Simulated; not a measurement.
The input, for the program:

```yaml
crystal:
  periodic: [false, false, false]
  atoms:
    - {symbol: Sn, position_ang: [0.000000, -0.014391, 0.000000]}
    - {symbol: H, position_ang: [0.000000, 0.847453, -1.482753]}
    - {symbol: H, position_ang: [0.000000, 0.847453, 1.482753]}
basis:
  gaussian: {orbitals: def2-mTZVP}
correlation: {method: fic_mrcisd_q, electrons: valence, active_space: {window: {electrons: 2, orbitals: 2}}}
scf: {omitted_lower_state_checks: [cluster_reference]}
magnetization: {spin_polarized: true, initial_magnetization: 0}
```

```sh
$ dft run in.yaml --threads 1 --pin off --events-out ev --progress --plain --max-ram 2393MiB
```

(1) One thing in this input was set wrong on purpose, beside settings that are merely unusual. What is the gravest fault, and what does the program do?

Answers

(1) Active space on unrestricted orbitals. How the run ends: refused.
```
Error: invalid value for `correlation.active_space`: it starts from restricted Hartree–Fock orbitals; set hamiltonian.xc: hf without magnetization.spin_polarized
```

The run behind this (3 atoms in its input) lasted 0.03 s of wall time on one thread of Arm Neoverse V1. The host was shared, and the program was a development build.
